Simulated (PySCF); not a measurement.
# UB3LYP/cc-pVTZ run of NS (Mononitrogen monosulfide)

Aim: the energy change on altering one bond length of NS (Mononitrogen monosulfide) at UB3LYP/cc-pVTZ, from 2 runs. 

The results are computed with PySCF 2.14.0.

7 further runs of the same task are left out: 2 that didn't finish, 5 set aside as unsound or not needed.

**1. The molecule**

The species is NS (2 atoms), meant as a doublet with charge 0. As SMILES, `[N]=S`. The shape is that of a GFN2-xTB optimisation.

Bond lengths: N1–S2 1.463 Å.

**2. A single-point energy at UB3LYP/cc-pVTZ**

Input file geometry.xyz:

```xyz
2
NS
N      0.000000     0.000000     0.000000
S      0.000000     0.000000     1.463180
```

Input file input.py:

```python
# Mononitrogen monosulfide
from pyscf import gto, dft

mol = gto.M(
    atom='geometry.xyz',
    basis='cc-pvtz',
    verbose=3,
    max_memory=1860,
    spin=1,
)

ks = dft.UKS(mol, xc='b3lyp')
ks.grids.level = 5
ks.conv_tol = 1e-10
ks.kernel()
if not ks.converged:
    ks = ks.newton().run(ks.mo_coeff, ks.mo_occ)

e_final = ks.e_tot
print('E = %.10f Eh' % e_final)
```

Launch:

```console
OMP_NUM_THREADS=1 python input.py
```

What it wrote:

```text
WARN: HOMO -0.157985738635709 >= LUMO -0.157985738635705

converged SCF energy = -452.916530786392  <S^2> = 0.75590415  2S+1 = 2.0058955
E = -452.9165307864 Eh
```

It took 6.6 s on 1 thread of Arm Neoverse V2, shared host; peak memory 0.31 GiB.

**3. The distorted shape, same level**

Input file input.xyz:

```xyz
2

N      0.000000     0.000000    -1.755820
S      0.000000     0.000000     1.463180
```

Input file calc.py:

```python
from pyscf import gto, dft

mol = gto.M(
    atom='input.xyz',
    spin=1,
    max_memory=1860,
    verbose=3,
    basis='cc-pvtz',
    charge=0,
)

mf = dft.UKS(mol)
mf.xc = 'b3lyp'
mf.conv_tol = 1e-10
mf.grids.level = 5
mf.kernel()
if not mf.converged:
    mf = mf.newton().run(mf.mo_coeff, mf.mo_occ)

energy = mf.e_tot
print(f'total energy: {energy:.8f} hartree')
```

Launch:

```console
OMP_NUM_THREADS=1 python calc.py
```

What it wrote:

```text
WARN: HOMO -0.203790757288596 >= LUMO -0.203790757288598

WARN: HOMO -0.0762162060731777 >= LUMO -0.0755331996191275

WARN: HOMO 0.0166305565358208 >= LUMO -0.0108982163728711

WARN: HOMO -0.245557692538959 >= LUMO -0.248168635936882

WARN: HOMO -0.0467619049409578 >= LUMO -0.0726215696345065

WARN: HOMO -0.0911901259753929 >= LUMO -0.108090098667513

converged SCF energy = -452.739841838534  <S^2> = 2.7501133  2S+1 = 3.464167
total energy: -452.73984184 hartree
```

Run time: 22 s. Hardware: 1 thread of Arm Neoverse V2, shared host; peak memory 0.31 GiB.

**4. What came out**

At UB3LYP/cc-pVTZ:

| quantity | value |
| --- | --- |
| first shape: total energy | -452.91653 Eh |
| first shape: dipole moment | 1.87 D |
| first shape: HOMO energy (highest over α and β) | -5.86 eV |
| first shape: LUMO energy (lowest over α and β) | -3.62 eV |
| first shape: ⟨S²⟩ | 0.756 |
| distorted shape: total energy | -452.73984 Eh |
| distorted shape: dipole moment | 0.23 D |
| distorted shape: HOMO energy (highest over α and β) | -7.07 eV |
| distorted shape: LUMO energy (lowest over α and β) | -4.89 eV |
| distorted shape: ⟨S²⟩ | 2.750 |
| energy change with the N1–S2 bond stretched from 1.463 to 3.219 Å | 4.808 eV |

With the N1–S2 bond stretched from 1.463 to 3.219 Å the energy rises by 4.81 eV (464 kJ/mol). The first shape isn't relaxed at this level, so the change isn't measured from a minimum. ⟨S²⟩ (distorted shape) is 2.75 where a pure doublet has 0.75: the reference is spin-contaminated.
